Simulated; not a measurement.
Relaxation of CH3 (intended: SMILES [CH3]; every atom displaced at random, sigma 0.30 A). Method: frozen-core CCSD(T)/def2-TZVP, unrestricted.

Input:
```yaml
crystal:
  periodic: [false, false, false]
  atoms:
    - { symbol: C, position_ang: [0.0574, -0.1496, -0.0039] }
    - { symbol: H, position_ang: [1.4728, 0.105, -0.0146] }
    - { symbol: H, position_ang: [-1.0227, -1.0279, 0.2323] }
    - { symbol: H, position_ang: [-0.5076, 1.0725, -0.2137] }
basis:
  gaussian: { orbitals: def2-TZVP }
correlation:
  method: ccsd_t
scf:
  omitted_lower_state_checks: [cluster_reference, increment]
magnetization:
  spin_polarized: true
  initial_magnetization: 1
relax:
  f_tol: 0.004
  max_steps: 150
  escape_saddle: false
```

Output:

```
[...]
cycle   5  -4.67055960 eV  change   -1.3e-4 eV  update   5.4e-4  0.03 s
cycle   6  -4.67069739 eV  change   -1.4e-4 eV  update   1.3e-4  0.03 s
cycle   7  -4.67070443 eV  change   -7.0e-6 eV  update   3.5e-5  0.04 s
cycle   8  -4.67070135 eV  change    3.1e-6 eV  update   9.2e-6  0.03 s
cycle   9  -4.67070214 eV  change   -8.0e-7 eV  update   2.2e-6  0.04 s
perturbative tasks: 0 of 3640
perturbative tasks: 182 of 3640
perturbative tasks: 364 of 3640
perturbative tasks: 546 of 3640
perturbative tasks: 728 of 3640
perturbative tasks: 910 of 3640
perturbative tasks: 1092 of 3640
perturbative tasks: 1274 of 3640
perturbative tasks: 1456 of 3640
perturbative tasks: 1638 of 3640
perturbative tasks: 1820 of 3640
perturbative tasks: 2002 of 3640
perturbative tasks: 2184 of 3640
perturbative tasks: 2366 of 3640
perturbative tasks: 2548 of 3640
perturbative tasks: 2730 of 3640
perturbative tasks: 2912 of 3640
perturbative tasks: 3094 of 3640
perturbative tasks: 3276 of 3640
perturbative tasks: 3458 of 3640
perturbative correction -0.11722052 eV, -0.0043077747 hartree
the calculation of the forces begins
relax step   5: F+E_penalty+E_count = -1081.75234408 eV  Δ(F+E_penalty+E_count) = -9.482e-2 eV  max|allowed force component| = 8.954e-2 eV/Å  Δτ_max = 0.0809 Å  (27 SCF iters, accepted)
these checks for a lower state are left out or cut short: starts, cluster_reference, orbital_swaps, neighbouring_geometries, increment
integrals: 0.02 GiB planned
389 factors; integrals over basis functions are off by at most 1.0e-3 eV
mean field: 0.07 GiB planned
mean field -1076.96190520 eV, -39.5776200250 hartree, gradient 7.2e-6 eV, S^2 0.761817; 0 other end points of the search recorded, 0 dependent functions left out
1 core orbitals not correlated
reference -1076.96190520 eV, -39.5776200250 hartree; 4, 3 occupied and 44, 45 virtual orbitals, 389 factors
densities: 0.15 GiB planned
second order -4.08065427 eV of doubles, -0.00000000 eV of singles
coupled cluster: 0.12 GiB planned
cycle   1  -4.51867390 eV  change   -4.4e-1 eV  update   4.0e-2  0.05 s
cycle   2  -4.65870362 eV  change   -1.4e-1 eV  update   1.4e-2  0.05 s
cycle   3  -4.67239404 eV  change   -1.4e-2 eV  update   4.7e-3  0.04 s
cycle   4  -4.67292635 eV  change   -5.3e-4 eV  update   1.8e-3  0.04 s
cycle   5  -4.67306466 eV  change   -1.4e-4 eV  update   5.5e-4  0.04 s
cycle   6  -4.67320379 eV  change   -1.4e-4 eV  update   1.3e-4  0.04 s
cycle   7  -4.67321104 eV  change   -7.2e-6 eV  update   3.6e-5  0.04 s
cycle   8  -4.67320800 eV  change    3.0e-6 eV  update   9.3e-6  0.04 s
cycle   9  -4.67320888 eV  change   -8.8e-7 eV  update   2.3e-6  0.05 s
perturbative tasks: 0 of 3640
perturbative tasks: 182 of 3640
perturbative tasks: 364 of 3640
perturbative tasks: 546 of 3640
perturbative tasks: 728 of 3640
perturbative tasks: 910 of 3640
perturbative tasks: 1092 of 3640
perturbative tasks: 1274 of 3640
perturbative tasks: 1456 of 3640
perturbative tasks: 1638 of 3640
perturbative tasks: 1820 of 3640
perturbative tasks: 2002 of 3640
perturbative tasks: 2184 of 3640
perturbative tasks: 2366 of 3640
perturbative tasks: 2548 of 3640
perturbative tasks: 2730 of 3640
perturbative tasks: 2912 of 3640
perturbative tasks: 3094 of 3640
perturbative tasks: 3276 of 3640
perturbative tasks: 3458 of 3640
perturbative correction -0.11758641 eV, -0.0043212208 hartree
the calculation of the forces begins
relax step   6: F+E_penalty+E_count = -1081.75270048 eV  Δ(F+E_penalty+E_count) = -3.564e-4 eV  max|allowed force component| = 8.157e-3 eV/Å  Δτ_max = 0.0030 Å  (25 SCF iters, accepted)
these checks for a lower state are left out or cut short: starts, cluster_reference, orbital_swaps, neighbouring_geometries, increment
integrals: 0.02 GiB planned
389 factors; integrals over basis functions are off by at most 1.0e-3 eV
mean field: 0.07 GiB planned
mean field -1076.96214702 eV, -39.5776289117 hartree, gradient 1.9e-6 eV, S^2 0.761807; 0 other end points of the search recorded, 0 dependent functions left out
1 core orbitals not correlated
reference -1076.96214702 eV, -39.5776289117 hartree; 4, 3 occupied and 44, 45 virtual orbitals, 389 factors
densities: 0.15 GiB planned
second order -4.08052880 eV of doubles, -0.00000000 eV of singles
coupled cluster: 0.12 GiB planned
cycle   1  -4.51853308 eV  change   -4.4e-1 eV  update   4.0e-2  0.03 s
cycle   2  -4.65851255 eV  change   -1.4e-1 eV  update   1.4e-2  0.03 s
cycle   3  -4.67218749 eV  change   -1.4e-2 eV  update   4.7e-3  0.03 s
cycle   4  -4.67271836 eV  change   -5.3e-4 eV  update   1.8e-3  0.03 s
cycle   5  -4.67285628 eV  change   -1.4e-4 eV  update   5.5e-4  0.03 s
cycle   6  -4.67299527 eV  change   -1.4e-4 eV  update   1.3e-4  0.03 s
cycle   7  -4.67300258 eV  change   -7.3e-6 eV  update   3.6e-5  0.04 s
cycle   8  -4.67299956 eV  change    3.0e-6 eV  update   9.3e-6  0.04 s
cycle   9  -4.67300033 eV  change   -7.8e-7 eV  update   2.3e-6  0.04 s
perturbative tasks: 0 of 3640
perturbative tasks: 182 of 3640
perturbative tasks: 364 of 3640
perturbative tasks: 546 of 3640
perturbative tasks: 728 of 3640
perturbative tasks: 910 of 3640
perturbative tasks: 1092 of 3640
perturbative tasks: 1274 of 3640
perturbative tasks: 1456 of 3640
perturbative tasks: 1638 of 3640
perturbative tasks: 1820 of 3640
perturbative tasks: 2002 of 3640
perturbative tasks: 2184 of 3640
perturbative tasks: 2366 of 3640
perturbative tasks: 2548 of 3640
perturbative tasks: 2730 of 3640
perturbative tasks: 2912 of 3640
perturbative tasks: 3094 of 3640
perturbative tasks: 3276 of 3640
perturbative tasks: 3458 of 3640
perturbative correction -0.11755593 eV, -0.0043201009 hartree
the calculation of the forces begins
mean field evaluation 64: about -1076.9621 eV, gradient 1.9e-6 eV
relax step   7: F+E_penalty+E_count = -1081.75270328 eV  Δ(F+E_penalty+E_count) = -2.802e-6 eV  max|allowed force component| = 1.211e-4 eV/Å  Δτ_max = 0.0003 Å  (19 SCF iters, accepted)
these checks for a lower state are left out or cut short: cluster_reference, increment
integrals: 0.02 GiB planned
389 factors; integrals over basis functions are off by at most 1.0e-3 eV
mean field: 0.07 GiB planned
mean field -1076.96214702 eV, -39.5776289117 hartree, gradient 1.9e-6 eV, S^2 0.761807; 1 other end points of the search recorded, 0 dependent functions left out
1 core orbitals not correlated
reference -1076.96214702 eV, -39.5776289117 hartree; 4, 3 occupied and 44, 45 virtual orbitals, 389 factors
densities: 0.15 GiB planned
second order -4.08052880 eV of doubles, -0.00000000 eV of singles
coupled cluster: 0.12 GiB planned
cycle   1  -4.51853308 eV  change   -4.4e-1 eV  update   4.0e-2  0.04 s
cycle   2  -4.65851255 eV  change   -1.4e-1 eV  update   1.4e-2  0.03 s
cycle   3  -4.67218749 eV  change   -1.4e-2 eV  update   4.7e-3  0.04 s
cycle   4  -4.67271836 eV  change   -5.3e-4 eV  update   1.8e-3  0.04 s
cycle   5  -4.67285628 eV  change   -1.4e-4 eV  update   5.5e-4  0.04 s
cycle   6  -4.67299528 eV  change   -1.4e-4 eV  update   1.3e-4  0.04 s
cycle   7  -4.67300258 eV  change   -7.3e-6 eV  update   3.6e-5  0.04 s
cycle   8  -4.67299956 eV  change    3.0e-6 eV  update   9.3e-6  0.04 s
cycle   9  -4.67300032 eV  change   -7.7e-7 eV  update   2.3e-6  0.04 s
perturbative tasks: 0 of 3640
perturbative tasks: 182 of 3640
perturbative tasks: 364 of 3640
perturbative tasks: 546 of 3640
perturbative tasks: 728 of 3640
perturbative tasks: 910 of 3640
perturbative tasks: 1092 of 3640
perturbative tasks: 1274 of 3640
perturbative tasks: 1456 of 3640
perturbative tasks: 1638 of 3640
perturbative tasks: 1820 of 3640
perturbative tasks: 2002 of 3640
perturbative tasks: 2184 of 3640
perturbative tasks: 2366 of 3640
perturbative tasks: 2548 of 3640
perturbative tasks: 2730 of 3640
perturbative tasks: 2912 of 3640
perturbative tasks: 3094 of 3640
perturbative tasks: 3276 of 3640
perturbative tasks: 3458 of 3640
perturbative correction -0.11755593 eV, -0.0043201009 hartree
the calculation of the forces begins
Total energy: -1081.75270327 eV, -39.7536786070 hartree
Atom 0 at    -0.000028    -0.000005     0.000008 Å, force     0.000121     0.000076     0.000037 eV/Å
Atom 1 at     1.076705    -0.093759     0.015846 Å, force     0.000008    -0.000027    -0.000012 eV/Å
Atom 2 at    -0.620670    -0.865550     0.184475 Å, force    -0.000068    -0.000042    -0.000009 eV/Å
Atom 3 at    -0.456107     0.959314    -0.200230 Å, force    -0.000061    -0.000006    -0.000016 eV/Å
Dipole moment:     0.000000     0.000002     0.000011 e Å
Checks for a lower state left out: cluster_reference, increment
```

Vibrations at the relaxed geometry, end of the output:

```
perturbative tasks: 1820 of 3640
perturbative tasks: 2002 of 3640
perturbative tasks: 2184 of 3640
perturbative tasks: 2366 of 3640
perturbative tasks: 2548 of 3640
perturbative tasks: 2730 of 3640
perturbative tasks: 2912 of 3640
perturbative tasks: 3094 of 3640
perturbative tasks: 3276 of 3640
perturbative tasks: 3458 of 3640
perturbative correction -0.11757672 eV, -0.0043208649 hartree
the calculation of the forces begins
mean field evaluation 192: about -1076.9620 eV, gradient 1.2e-6 eV
Total energy: -1081.75270488 eV, -39.7536786660 hartree
Atom 0 at    -0.000029    -0.000005     0.000008 Å, force     0.000121     0.000080     0.000037 eV/Å
Atom 1 at     1.076706    -0.093759     0.015846 Å, force     0.000011    -0.000028    -0.000012 eV/Å
Atom 2 at    -0.620670    -0.865550     0.184475 Å, force    -0.000071    -0.000047    -0.000008 eV/Å
Atom 3 at    -0.456107     0.959314    -0.200230 Å, force    -0.000061    -0.000005    -0.000017 eV/Å
Dipole moment:     0.000000     0.000002     0.000011 e Å
Vibrations: 498.62 1419.39 1419.43 3114.83 3297.58 3297.58 cm⁻¹, zero-point energy 0.808837 eV
Checks for a lower state left out: cluster_reference, increment
```

Outcome: the intended bonds are there; minimum. <S²> of the reference = 0.76. Bonds are judged by distance (1.2 times the sum of covalent radii, 1.32 for bridging hydrogen, 1.5 where pieces are held stiffly; atoms across a flat four-ring of two O, N, S or halogen bridges, and doubly bridged s-block atoms, are not joined).
